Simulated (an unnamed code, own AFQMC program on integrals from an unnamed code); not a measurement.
**Where AFQMC and coupled cluster stand for ScCH₃ClO, quartet**

| atom | x (Å) | y (Å) | z (Å) |
| --- | --- | --- | --- |
| C | -0.7739 | -0.8048 | 1.0430 |
| O | -0.8304 | 0.1891 | 0.1300 |
| Sc | 0.5968 | 1.6513 | -0.9572 |
| Cl | 2.3563 | 2.8722 | -1.8729 |
| H | -1.7413 | -0.9721 | 1.5509 |
| H | 0.0801 | -0.7204 | 1.7404 |
| H | -0.5808 | -1.7304 | 0.4402 |

Basis def2-SVP. Only valence electrons are correlated. The unnamed code and our own AFQMC program on the same integrals; the CISD trial comes from CCSD amplitudes, and released means the phaseless constraint is let go. ± is one standard error of the sampling. The metal's outer-core s and p shells are frozen, which shifts wave-function levels against functionals.

Determinant: UHF, the one that the program's search chose, which needn't be the lowest solution. The geometry is a PBE0/def2-SVP stationary point of this or a neighbouring charge and spin state.

No full CI on the walks' own integrals is used here. The released AFQMC energy serves as the reference, which it does only where one determinant dominates, the energy is flat over the last release times and near the phaseless one (40 meV or 2 meV an electron, half that with transition metals). On small molecules, where full CI could be run and the noise was under 10 meV, such values lay within 10 meV of it in 19 cases of 20, a flattering rate, since the rule was set on those same cases; what remains of the bias isn't in the error bar.

Cautions: no relativity below Rb; outer-core shells of the metal frozen; higher spins were not checked; the released value is read at 1.20 1/Eh with a noise of 14 meV, more than in the cases checked (meV from the phaseless value at times in 1/Eh: -12 ± 8 at 0.24, -20 ± 6 at 0.48, -4 ± 9 at 0.80, -21 ± 14 at 1.20); released reference can be 30 meV off for metals.

* T1 diagnostic: 0.0187
* weight of the determinant in the CISD state: 0.833
* ⟨S²⟩ of the determinant: 3.762
* size of the correlated space: 23 electrons in 76 orbitals

Reference: AFQMC with the constraint released, correlation energy -13.742 ± 0.014 eV.

```
        level  E − E(reference) (mEh)  share of correlation (%)
           HF           504.99 ± 0.52                      0.00
          MP2            59.92 ± 0.52                     88.13
         CCSD            12.94 ± 0.52                     97.44
      CCSD(T)             1.87 ± 0.52                     99.63
ph-AFQMC/CISD             0.78 ± 0.59                     99.85
```

Released energies are given only where the last usable release times agree within the noise; a slower fall can still hide under it.

Wall time with 7 atoms in the input: CCSD(T)/def2-SVP in the unnamed code, 31 s on one NVIDIA H100 GPU, with one thread of AMD EPYC 7R13 (Zen 3). Time covers all that its run computed. The hosts and some GPUs were shared with other jobs. The unnamed code was a development build.
